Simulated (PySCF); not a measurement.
# `C(#CC#C)C=O`, C5H2O

Geometry (Å), atoms numbered from 1 in this order:
```xyz
8

C     2.8064    0.6174    0.4160
C     1.6404    0.3630    0.2433
C     0.3310    0.0802    0.0454
C    -0.8436   -0.1786   -0.1174
C    -2.2184   -0.4835   -0.3071
O    -2.8517   -0.2887   -1.3114
H     3.8207    0.8389    0.5655
H    -2.6757   -0.9393    0.5966
```

Level of theory: TDDFT PBE0/def2-SVPD excited states, vertical, gas phase (PySCF). Geometry: GFN2-xTB.

Q: Give the one- and two-photon strengths of the lowest singlets.

A: δ for parallel linear polarisation; σ at the peak of a Lorentzian of half width 0.1 eV, single beam; Ω is circular over linear.
| state | E (eV) | f | photon λ (nm) | δ (au) | σ (GM) | Ω | main |
| --- | --- | --- | --- | --- | --- | --- | --- |
| S1 | 3.51 | 0.000 | 706 | <0.1 | 0.00 | – | HOMO−1→LUMO 0.95 |
| S2 | 3.69 | 0.000 | 673 | <0.1 | 0.00 | – | HOMO→LUMO 0.97 |
| S3 | 4.45 | 0.093 | 557 | 145 | 1.05 | 0.67 | HOMO−2→LUMO 0.69, HOMO→LUMO+1 0.29 |
| S4 | 5.04 | 0.000 | 492 | <0.1 | 0.00 | – | HOMO−2→LUMO+1 0.98 |
| S5 | 5.73 | 0.003 | 433 | 3.48 | 0.04 | 1.19 | HOMO−1→LUMO+1 0.98 |

Among these, the strongest one-photon state is S3, the strongest two-photon state S3, with a dipole change of 1.6 D (relaxed, norm of the difference vector).

Timing: the PySCF run behind this (8 atoms in its input) took 11 s on one thread of Arm Neoverse V1. The host was shared, so the time is rough.
